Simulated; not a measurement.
# Zinc-blende AgI (metastable phase): Voigt–Reuss–Hill shear modulus by level of theory

No measured value is used here.

```csv
level (code),value (GPa),cell (Å³/atom)
LDA,7.1,31.98
PBE,(withheld),36.38
PBEsol,6.5,33.55
```

Some entries are withheld; supply them.


- PBE, value (GPa): 6.2

Each level is taken at its own relaxed cell. The program's density-functional and Hartree–Fock values are scalar-relativistic unless marked +SOC, with PAW data made under PBE.
